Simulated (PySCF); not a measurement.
Gas-phase reaction: 2 HCOOH + C3H8 → 2 CH3COOH + CH4

Computed with PySCF and rigid-rotor harmonic-oscillator thermochemistry at 1 bar. The comparison is the NASA 1993 polynomial table, which mixes measured and estimated data. † marks an energy on the PBE0/def2-TZVP geometry and frequencies; other levels use their own. 6-31G* has spherical d functions here. All species are closed-shell singlets.

M06-2X/def2-TZVP† gives ΔH°(298 K) = -76.0 kJ.

What does HF/6-31G* give, and where does the table lie?

HF/6-31G*: -79.9 kJ. Table: -77.3 kJ.
